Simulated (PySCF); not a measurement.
A series of substituents X on one scaffold: formyl-X. All species are isolated molecules in the gas phase. One relaxed conformer stands for each flexible species; it need not be the lowest. Strings in code marks are SMILES. All members: neutral, multiplicity 1. Level: B3LYP-D3(BJ)/def2-TZVP (PySCF). B3LYP has the VWN-RPA correlation part, as in Gaussian. Delta-SCF ions had no search for a lower state.  The removal energy is E(N − 1 electrons) − E(N electrons) at the parent's geometry; ε(HOMO) is measured against the vacuum level.

```
species                                −ε(HOMO) (eV)  vertical ionisation energy (Delta-SCF) (eV)
-------------------------------------  -------------  -------------------------------------------
`C[S@](=O)C=O` (O–S–C–O torsion 170°)           6.88                                     withheld
`CC(C)C=O` (C–C–C–O torsion 119°)               7.08                                         9.67
`CCC=O` (C–C–C–O torsion 124°)                  7.17                                         9.89
`CC=O`                                          7.28                                        10.16
`O=C[SeH]` (O–C–Se–H torsion 180°)              7.40                                        10.04
`CC#CC=O`                                       7.57                                        10.07
`COC=O` (C–O–C–O torsion 0°)                    8.09                                        11.00
`O=CO` (O–C–O–H torsion 0°)                     8.33                                        11.44
```

Q: Fit vertical ionisation energy (Delta-SCF) = a + b·x to the 7 complete rows by least squares, with x = −ε(HOMO) in eV. Give a, b and the rms residual, and predict the withheld value.

A: Means of the 7 rows: x̄ = 7.56, ȳ = 10.324 eV. Σ(x − x̄)² = 1.3604 and Σ(x − x̄)(y − ȳ) = 1.7896, so b = 1.315 and a = ȳ − b·x̄ = 0.383 eV. The rms residual is 0.140 eV. At x = 6.88 the line gives 9.43 eV, outside the range of the fitted rows. The run for `C[S@](=O)C=O` (O–S–C–O torsion 170°) gave 9.27 eV, so the line is off by 0.16 eV, within twice the rms residual.

Codes: PySCF.
